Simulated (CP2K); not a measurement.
# NO+ (nitrosonium): PBE0/aug-cc-pVTZ

Aim: the vertical singlet–triplet gap of NO+ (nitrosonium) at PBE0/aug-cc-pVTZ, from 2 runs. 

Program for the calculation: CP2K 2026.2.

1 further run of the same task is left out (set aside as unsound or not needed).

**1. Starting point**

NO+ has 2 atoms, charge +1, and is taken as a singlet. SMILES: `N#[O+]`. The bond length is the measured one.

Bond lengths: N1–O2 1.063 Å.

**2. A single-point energy at PBE0/aug-cc-pVTZ**

molecule.xyz

```xyz
2

N      0.000000     0.000000     0.000000
O      0.000000     0.000000     1.063220
```

gas.inp

```
&global
 project_name gas
 run_type ENERGY
 print_level MEDIUM
&end

&force_eval
 method Quickstep
 &dft
  basis_set_file_name ./aug_cc_pvtz.basis
  potential_file_name POTENTIAL
  charge 1
  &qs
   method GAPW
   eps_default 1.0E-10
  &end
  &mgrid
   cutoff 280
   rel_cutoff 50
   ngrids 4
  &end
  &poisson
   periodic NONE
   poisson_solver MULTIPOLE
  &end
  &scf
   scf_guess ATOMIC
   eps_scf 1.0E-07
   max_scf 80
   added_mos 10
   &diagonalization
    algorithm STANDARD
   &end
   &mixing
    method DIRECT_P_MIXING
    alpha 0.4
   &end
  &end
  &xc
   &xc_functional
    &hyb_gga_xc_pbeh
    &end
   &end
   &hf
    fraction 0.25
    &screening
     eps_schwarz 1.0E-10
    &end
    &memory
     max_memory 1050
    &end
   &end
  &end
  &print
   &moments
    periodic F
    reference COM
    max_moment 1
   &end
   &mo ON
    energies T
    occupation_numbers T
    ndigits 6
    &each
     qs_scf 0
    &end
    add_last NUMERIC
   &end
   &lowdin ON
   &end
   &hirshfeld OFF
   &end
  &end
 &end
 &subsys
  &cell
   abc 8.6 8.6 9.7
   periodic NONE
  &end
  &topology
   coord_file_name molecule.xyz
   coord_file_format XYZ
   &center_coordinates
   &end
  &end
  &kind N
   basis_set aug-cc-pVTZ
   potential ALL
   lebedev_grid 194
   radial_grid 100
  &end
  &kind O
   basis_set aug-cc-pVTZ
   potential ALL
   lebedev_grid 194
   radial_grid 100
  &end
 &end
&end
```

Started as:

```sh
$ OMP_NUM_THREADS=1 cp2k.psmp -i gas.inp > gas.out 2>&1
```

Output, shortened:

```text
CP2K| version string:                                       CP2K version 2026.2
[...]
 GLOBAL| Method name                                                        CP2K
[...]
 GLOBAL| Run type                                                         ENERGY
[...]
 DFT| Spin restricted Kohn-Sham (RKS) calculation                            RKS
 DFT| Multiplicity                                                             1
[...]
 DFT| Charge                                                                   1
[...]
 FUNCTIONAL| HYB_GGA_XC_PBEH:
[...]
 QS| Method:                                                                GAPW
[...]
 QS| Density cutoff [a.u.]:                                                140.0
[...]
 QS| Relative density cutoff [a.u.]:                                        25.0
[...]
                             - Atoms:                                          2
[...]
                             - Spherical basis functions:                     92
[...]
 Number of electrons:                                                         14
[...]
     1 P_Mix/Diag. 0.40E+00    9.7     1.34540152      -124.7518344612 -1.25E+02
[...]
    14 DIIS/Diag.  0.23E-07    1.0     0.00000002      -129.4508828949 -1.45E-12
  *** SCF run converged in    14 steps ***
[...]
  Overlap energy of the core charge distribution:               0.00000365039750
  Self energy of the core charge distribution:               -120.70969697105313
  Core Hamiltonian energy:                                    -14.65793314168618
  Hartree energy:                                              24.15657750836525
  Exchange-correlation energy:                                 -4.20822014182560
  Hartree-Fock Exchange energy:                                -3.58967878821118
[...]
                     Mulliken Population Analysis
 #  Atom  Element  Kind  Atomic population                           Net charge
       1     N        1          6.281152                              0.718848
       2     O        2          7.718848                              0.281152
 # Total charge                             14.000000                  1.000000
[...]
  Dipole moment [Debye]
    X=  0.1404367E-09 Y=  0.1404324E-09 Z= -0.3889821E+00  Total=      0.3889821
 ENERGY| Total FORCE_EVAL ( QS ) energy [hartree]           -129.450882894908290
[...]
```

It took 26 s on 1 thread of Intel Xeon 6975P-C (Granite Rapids), shared host; peak memory 0.6 GiB.

**3. The triplet**

molecule.inp

```
&GLOBAL
    PROJECT molecule
    RUN_TYPE ENERGY
    PRINT_LEVEL MEDIUM
&END

&FORCE_EVAL
    METHOD QS
    &DFT
        BASIS_SET_FILE_NAME ./aug_cc_pvtz.basis
        POTENTIAL_FILE_NAME POTENTIAL
        CHARGE 1
        MULTIPLICITY 3
        UKS T
        &QS
            METHOD GAPW
            EPS_DEFAULT 1.0E-10
        &END
        &MGRID
            CUTOFF 280
            REL_CUTOFF 50
            NGRIDS 4
        &END
        ! cluster boundary conditions
        &POISSON
            PERIODIC NONE
            POISSON_SOLVER MULTIPOLE
        &END
        &SCF
            SCF_GUESS ATOMIC
            EPS_SCF 1.0E-06
            MAX_SCF 50
            &OT
                MINIMIZER DIIS
                PRECONDITIONER FULL_ALL
            &END
            &OUTER_SCF
                EPS_SCF 1.0E-06
                MAX_SCF 8
            &END
        &END
        ! exchange and correlation
        &XC
            &XC_FUNCTIONAL
                &HYB_GGA_XC_PBEH
                &END
            &END
            ! exact exchange
            &HF
                FRACTION 0.25
                &SCREENING
                    EPS_SCHWARZ 1.0E-10
                &END
                &MEMORY
                    MAX_MEMORY 1050
                &END
            &END
        &END
        ! extra output
        &PRINT
            &MOMENTS
                PERIODIC F
                REFERENCE COM
                MAX_MOMENT 1
            &END
            &MO_CUBES
                NLUMO 5
                NHOMO -1
                WRITE_CUBE F
            &END
            &LOWDIN ON
            &END
            &HIRSHFELD OFF
            &END
        &END
    &END
    &SUBSYS
        &CELL
            ABC 8.6 8.6 9.7
            PERIODIC NONE
        &END
        &COORD
            N      0.000000     0.000000     0.000000
            O      0.000000     0.000000     1.063220
        &END
        &TOPOLOGY
            &CENTER_COORDINATES
            &END
        &END
        &KIND N
            BASIS_SET aug-cc-pVTZ
            POTENTIAL ALL
            LEBEDEV_GRID 194
            RADIAL_GRID 100
        &END
        &KIND O
            BASIS_SET aug-cc-pVTZ
            POTENTIAL ALL
            LEBEDEV_GRID 194
            RADIAL_GRID 100
        &END
    &END
&END
```

Started as:

```sh
$ OMP_NUM_THREADS=1 cp2k.psmp -i molecule.inp > molecule.out 2>&1
```

Output, shortened:

```text
CP2K| version string:                                       CP2K version 2026.2
[...]
 GLOBAL| Method name                                                        CP2K
[...]
 GLOBAL| Run type                                                         ENERGY
[...]
 DFT| Spin unrestricted (spin-polarized) Kohn-Sham calculation               UKS
 DFT| Multiplicity                                                             3
[...]
 DFT| Charge                                                                   1
[...]
 FUNCTIONAL| HYB_GGA_XC_PBEH:
[...]
 QS| Method:                                                                GAPW
[...]
 QS| Density cutoff [a.u.]:                                                140.0
[...]
 QS| Relative density cutoff [a.u.]:                                        25.0
[...]
                             - Atoms:                                          2
[...]
                             - Spherical basis functions:                     92
[...]
 Number of electrons:                                                          8
[...]
     1 OT DIIS     0.15E+00    9.0     0.16415856      -121.7922170888 -1.22E+02
[...]
    12 OT DIIS     0.15E+00    1.6     0.00000063      -129.1747598045 -8.81E-10
  *** SCF run converged in    12 steps ***
[...]
  Overlap energy of the core charge distribution:               0.00000365039750
  Self energy of the core charge distribution:               -120.70969697105313
  Core Hamiltonian energy:                                    -14.16231869073437
  Hartree energy:                                              23.92792088433229
  Exchange-correlation energy:                                 -4.20948967051790
  Hartree-Fock Exchange energy:                                -3.61361643505899
[...]
                     Mulliken Population Analysis
 #  Atom  Element  Kind  Atomic population (alpha,beta) Net charge  Spin moment
       1     N        1         3.867977     2.334390     0.797634     1.533587
       2     O        2         4.132023     3.665610     0.202366     0.466413
 # Total charge and spin        8.000000     6.000000     1.000000     2.000000
[...]
  Dipole moment [Debye]
    X=  0.7974274E-05 Y=  0.4405461E-05 Z= -0.1559485E+01  Total=      1.5594846
[...]
 HOMO - LUMO gap [eV] :    4.991880
 ENERGY| Total FORCE_EVAL ( QS ) energy [hartree]           -129.174759804545147
[...]
```

Wall time 2 min (1 thread of Intel Xeon 6975P-C (Granite Rapids), shared host); peak memory 0.7 GiB.

**4. Outcome**

Level: PBE0/aug-cc-pVTZ.

| quantity | value |
| --- | --- |
| singlet: total energy | -129.45088 Eh |
| singlet: HOMO energy | -25.30 eV |
| singlet: LUMO energy | -13.03 eV |
| singlet: HOMO–LUMO gap | 12.27 eV |
| triplet: total energy | -129.17476 Eh |
| triplet: HOMO energy (highest over α and β) | -17.46 eV |
| triplet: ⟨S²⟩ | 2.015 |
| vertical energy of the triplet above the singlet | 7.514 eV |

What this shows: At this shape the triplet lies 7.51 eV (725 kJ/mol) above the singlet.
